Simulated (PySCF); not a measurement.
# SiH3 (silyl radical): UCCSDT/6-31G

Aim: the energy change on altering one bond length of SiH3 (silyl radical) at UCCSDT/6-31G, from 2 runs. Input form: a Python script.

The results are computed with PySCF 2.14.0.

9 further runs of the same task are left out: 2 that didn't finish, 7 set aside as unsound or not needed.

## (1) The molecule

SiH3 has 4 atoms, charge 0, and is taken as a doublet. As SMILES, `[SiH3]`. The coordinates come from a PBE0-D4/def2-TZVP relaxation.

Bond lengths: Si1–H2 1.486 Å, Si1–H3 1.486 Å, Si1–H4 1.486 Å. Angles: H2–Si1–H3 111.2°, H2–Si1–H4 111.2°, H3–Si1–H4 111.2°.

## (2) The energy at UCCSDT/6-31G

The input, calc.py:

```python
from pyscf import gto, scf, cc

molecule = gto.M(
    atom=[
    ('Si', (0.293780, -0.026900, -0.164030)),
    ('H', (0.559150, 0.665300, 1.123900)),
    ('H', (-0.224040, -1.401650, 0.060130)),
    ('H', (-0.628890, 0.763250, -1.019990)),
],
    max_memory=1860,
    spin=1,
    basis='6-31g',
    charge=0,
    verbose=3,
)

mf = scf.UHF(molecule)
mf.conv_tol = 1e-10
mf.kernel()
if not mf.converged:
    mf = mf.newton().run(mf.mo_coeff, mf.mo_occ)

mycc = cc.CCSDT(mf, frozen=5)
mycc.kernel()
energy = mycc.e_tot
print('E = %.10f Eh' % energy)
```

Run with:

```sh
$ OMP_NUM_THREADS=1 python calc.py
```

The program printed:

```text
converged SCF energy = -290.566864313827  <S^2> = 0.75517102  2S+1 = 2.0051644
_make_eris_incore_UCCSDT

WARN: A large `blksize_v_aaa` is being used, which may cause large memory consumption
      for storing contraction intermediates. If memory is sufficient, consider using
      `pyscf.cc.uccsdt_highm.UCCSDT` instead.

WARN: A large `blksize_v_aab` is being used, which may cause large memory consumption
      for storing contraction intermediates. If memory is sufficient, consider using
      `pyscf.cc.uccsdt_highm.UCCSDT` instead.

UCCSDT converged
E(UCCSDT) = -290.6362548066761   E_corr = -0.06939049284923149
E_corr(same-spin) = -0.00443942881518084
E_corr(oppo-spin) = -0.0649510640340506
E = -290.6362548067 Eh
```

Wall time 1.5 s (1 thread of Arm Neoverse V1, shared host); peak memory 0.11 GiB.

## (3) The distorted shape

The input, run.py:

```python
from pyscf import gto, scf, cc

mol = gto.M(
    atom=[
    ('Si', (0.755137, -0.421994, 0.263970)),
    ('H', (1.020507, 0.270206, 1.551900)),
    ('H', (0.237317, -1.796744, 0.488130)),
    ('H', (-0.628890, 0.763250, -1.019990)),
],
    spin=1,
    verbose=3,
    basis='6-31g',
    max_memory=1860,
)

mf = scf.UHF(mol)
mf.conv_tol = 1e-10
mf.kernel()
if not mf.converged:
    mf = mf.newton().run(mf.mo_coeff, mf.mo_occ)

mycc = cc.CCSDT(mf, frozen=5)
mycc.kernel()
e_tot = mycc.e_tot
print('E = %.10f Eh' % e_tot)
```

Run with:

```sh
$ OMP_NUM_THREADS=1 python run.py
```

The program printed:

```text
converged SCF energy = -290.492018148915  <S^2> = 0.75272434  2S+1 = 2.0027225
_make_eris_incore_UCCSDT

WARN: A large `blksize_v_aaa` is being used, which may cause large memory consumption
      for storing contraction intermediates. If memory is sufficient, consider using
      `pyscf.cc.uccsdt_highm.UCCSDT` instead.

WARN: A large `blksize_v_aab` is being used, which may cause large memory consumption
      for storing contraction intermediates. If memory is sufficient, consider using
      `pyscf.cc.uccsdt_highm.UCCSDT` instead.

UCCSDT converged
E(UCCSDT) = -290.5797350618064   E_corr = -0.08771691289185013
E_corr(same-spin) = -0.00442695104175755
E_corr(oppo-spin) = -0.0832899618500926
E = -290.5797350618 Eh
```

It took 1.9 s on 1 thread of Arm Neoverse V1, shared host; peak memory 0.11 GiB.

## (4) What came out

At UCCSDT/6-31G, 5 core orbitals frozen:

| quantity | value |
| --- | --- |
| first shape: total energy | -290.63625 Eh |
| first shape: dipole moment (Hartree–Fock density) | 0.26 D |
| first shape: HOMO energy (Hartree–Fock orbitals) (highest over α and β) | -9.08 eV |
| first shape: LUMO energy (Hartree–Fock orbitals) (lowest over α and β) | 1.00 eV |
| first shape: correlation energy (5 core orbitals frozen) | -69.4 mEh |
| first shape: ⟨S²⟩ of the reference determinant | 0.755 |
| first shape: T1 diagnostic | 0.008 |
| distorted shape: total energy | -290.57974 Eh |
| distorted shape: dipole moment (Hartree–Fock density) | 1.57 D |
| distorted shape: HOMO energy (Hartree–Fock orbitals) (highest over α and β) | -9.17 eV |
| distorted shape: LUMO energy (Hartree–Fock orbitals) (lowest over α and β) | 0.43 eV |
| distorted shape: correlation energy (5 core orbitals frozen) | -87.7 mEh |
| distorted shape: ⟨S²⟩ of the reference determinant | 0.753 |
| distorted shape: T1 diagnostic | 0.017 |
| energy change with the Si1–H4 bond stretched from 1.486 to 2.229 Å | 1.538 eV |

What this shows: With the Si1–H4 bond stretched from 1.486 to 2.229 Å the energy rises by 1.54 eV (148 kJ/mol). The first shape isn't relaxed at this level, so the change isn't measured from a minimum. Mulliken charges (first shape) of the mean-field density run from -0.17 on H2 to +0.51 on Si1.
